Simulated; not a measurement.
Reaction (formal hydrolysis of a C–N bond): `CC(N)(O)S` + H₂O → `CC(O)(O)S` + NH₃

Program: an electronic-structure code. Geometries: PBE0-D4/def2-TZVP. ΔE: electronic, gas phase. CCSD(T)/CBS adds triple-zeta CCSD(T) − MP2 to the extrapolated MP2 energy (def2 sets, frozen cores). This one scheme is used for every species. Functionals use def2-TZVPP. B3LYP here is the variant with VWN-RPA as its local correlation; programs differ in this. One conformer a species, not always the lowest.

```json
{"level": "B2PLYP", "ΔE (eV)": "-0.02"}
{"level": "PBE", "ΔE (eV)": "-0.03"}
{"level": "r2SCAN", "ΔE (eV)": "-0.04"}
{"level": "PBE0", "ΔE (eV)": "-0.01"}
{"level": "B3LYP", "ΔE (eV)": "-0.05"}
{"level": "CCSD/def2-TZVPP", "ΔE (eV)": "0.01"}
{"level": "SCS-MP2/def2-QZVPP", "ΔE (eV)": "0.05"}
{"level": "MP2/CBS(def2)", "ΔE (eV)": "0.09"}
```

What does CCSD(T)/CBS give? (Best estimate.)

The program gave: +0.05 eV. The listed levels differ from it by -0.07, -0.08, -0.09, -0.06, -0.10, -0.04, 0.00, 0.04 eV.

Largest T1 diagnostic among the species: 0.011.

In def2-TZVPP, CCSD(T) changes the Hartree–Fock value by +0.08 eV (the triples alone add +0.00 eV) and MP2 changes it by +0.12 eV. The D4 term adds +0.04 eV with B3LYP and +0.02 eV with PBE0; it sums over pairs of atoms, weighted by their polarisabilities, and B3LYP, whose exchange is more repulsive, gets the larger term.

CCSD(T)/CBS has its own doubt, a few kJ/mol and more with outer-core shells, so smaller differences from it don't rank the levels.

Wall times of runs on species here (3 to 12 atoms): PBE0-D4/def2-TZVPP single point (4 runs), 0.2 to 3 s each; PBE0-D4/def2-TZVP vibrational analysis (3 runs), 0.8 s to 2.5 min each; PBE0-D4/def2-TZVP relaxation (4 runs), 0.8 to 33 s each; CCSD(T)/def2-TZVPP single point (4 runs), 0.3 s to 2.8 min each. They ran on 2 to 4 threads of various AMD EPYC and Arm Neoverse processors (where recorded). Some hosts were shared, and the program was a development build.
